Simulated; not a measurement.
Reaction (substitution at a C–C bond): `C/C=C(\O)F` + NH₃ → `N/C=C(\O)F` + CH₄

Gas-phase electronic energies from the program, PBE0-D4/def2-TZVP geometries. CCSD(T)/CBS adds triple-zeta CCSD(T) − MP2 to the extrapolated MP2 energy (def2 sets, frozen cores). This one scheme is used for every species. Double bonds are as drawn, so ΔE can hold a change between cis and trans. Functionals use def2-TZVPP. B3LYP here is the variant with VWN-RPA as its local correlation; programs differ in this. HSE06 is defined as in plane-wave codes. Each species was taken in one conformer, which may not be the lowest.

| level | ΔE (kJ/mol) | difference from CCSD(T)/CBS |
| --- | --- | --- |
| LDA (SPW92) | 17.9 | -12.4 |
| revPBE-D4 | 20.2 | -10.1 |
| BLYP-D4 | 18.5 | -11.8 |
| B97M-V | 26.5 | -3.8 |
| PBE0-D4 | 23.9 | -6.4 |
| B3LYP-D4 | 21.4 | -8.9 |
| r2SCANh-D4 | 24.6 | -5.7 |
| r2SCAN0-D4 | 25.9 | -4.4 |
| HSE06-D4 | 23.9 | -6.4 |
| BHLYP-D4 | 24.8 | -5.5 |
| CAM-B3LYP-D4 | 22.3 | -8.0 |
| ωB97X-V | 25.1 | -5.2 |
| B2PLYP | 25.0 | -5.3 |
| PBE-QIDH | 28.3 | -2.0 |
| PBE | 20.0 | -10.3 |
| revPBE | 20.3 | -10.0 |
| BLYP | 17.8 | -12.5 |
| r2SCAN | 23.5 | -6.8 |
| PBE0 | 23.5 | -6.8 |
| B3LYP | 20.8 | -9.5 |
| r2SCANh | 24.5 | -5.8 |
| HSE06 | 23.5 | -6.8 |
| BHLYP | 24.2 | -6.1 |
| CAM-B3LYP | 21.9 | -8.4 |
| LC-ωPBE | 24.3 | -6.0 |
| RPA@PBE/def2-TZVPP | 28.1 | -2.2 |
| HF/def2-SVP | 19.1 | -11.2 |
| MP2/def2-SVP | 21.8 | -8.5 |
| CCSD/def2-SVP | 19.7 | -10.6 |
| CCSD(T)/def2-SVP | 19.2 | -11.1 |
| HF/def2-TZVPP | 27.6 | -2.7 |
| MP2/def2-TZVPP | 32.0 | 1.7 |
| SCS-MP2/def2-TZVPP | 30.2 | -0.1 |
| CCSD/def2-TZVPP | 29.6 | -0.7 |
| CCSD(T)/def2-TZVPP | 29.1 | -1.2 |
| HF/def2-QZVPP | 28.0 | -2.3 |
| SCS-MP2/def2-QZVPP | 31.0 | 0.7 |
| HF/CBS(def2) | 28.0 | -2.3 |
| MP2/CBS(def2) | 33.2 | 2.9 |
| CCSD/CBS(def2) | 30.8 | 0.5 |
| CCSD(T)/CBS | 30.3 | 0 |

Largest T1 diagnostic among the species: 0.012.

From PBE to PBE0 (25 % exact exchange), in def2-TZVPP and without D4, ΔE moves by +3.6 kJ/mol. Leaving LDA and LC-ωPBE aside and taking each functional with its dispersion term where it has one, the values spread over 9.9 kJ/mol, from BLYP-D4 to PBE-QIDH.

CCSD(T)/CBS has its own doubt, a few kJ/mol and more with outer-core shells, so smaller differences from it don't rank the levels.

Wall times of runs on species here (4 to 10 atoms): BLYP-D4/def2-TZVPP single point (4 runs), 0.25 to 1.7 s each; CAM-B3LYP-D4/def2-TZVPP single point (4 runs), 0.35 to 1.9 s each; r2SCAN0-D4/def2-TZVPP single point (4 runs), 0.5 to 2.7 s each; r2SCANh-D4/def2-TZVPP single point (4 runs), 0.7 to 3 s each; PBE0-D4/def2-TZVP relaxation (4 runs), 0.85 to 26 s each; PBE0-D4/def2-TZVP vibrational analysis (4 runs), 1.7 to 69 s each. They ran on 2 to 4 threads of AMD EPYC 7R13 or Intel Xeon 6975P-C (where recorded). Some hosts were shared, and the program was a development build.
